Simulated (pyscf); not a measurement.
Cl–CH₂–ZnH + H₂ → H₃C–Cl + ZnH₂, an exchange assisted by a bridging atom (singlet surface; C–Zn, H–H broken, C–H, H–Zn formed). Single points on ωB97X-D3(BJ)/def2-SVP structures (PySCF, gas phase). Energies in kJ/mol from the separated reactants.

Small-basis levels: PySCF, no dispersion term, spherical d functions. 

Quick B3LYP/6-31G*+LANL2DZ single points give ΔE‡ = 171.4 kJ/mol and ΔE = -43.0 kJ/mol. What does ωB97M-D3(BJ)/def2-TZVP give, and how far is the quick result from it?

ωB97M-D3(BJ)/def2-TZVP gives ΔE‡ = 160.5 kJ/mol and ΔE = -43.2 kJ/mol. B3LYP/6-31G*+LANL2DZ lies 11.0 kJ/mol over it in the barrier and 0.2 kJ/mol over it in the reaction energy, so on this step it holds to within 12.6 kJ/mol. ωB97M-D3(BJ)/def2-TZVP has limits of its own. On the product side the descent ends in a complex (not fully relaxed), 26.7 kJ/mol under the separated species and 221.1 kJ/mol under the saddle at ωB97X-D3(BJ)/def2-TZVP. At the saddle there is also a short H–Zn, Cl–Zn contact that neither side keeps, so another atom assists the step. Cl–CH₂–ZnH lies 218.1 kJ/mol over its isomer H₃C–Zn–Cl (electronic energy, ωB97M-D3(BJ)/def2-TZVP). This is the saddle that the search found; another between the same sides may lie lower. In the def2 sets elements up to Kr have no core potential.
